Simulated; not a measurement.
The gradient vanishes at this geometry of formaldehyde.

```xyz
4

C     -0.0064     0.0014     0.0000
O      1.1623    -0.2470     0.0053
H     -0.7729    -0.7952    -0.0106
H     -0.3829     1.0407     0.0053
```
Charge 0, spin multiplicity 1.

Minimum or saddle, according to CAM-B3LYP/def2-TZVP, restricted?

Minimum. Modes (cm⁻¹): 1216, 1276, 1542, 1853, 2919, 2981.
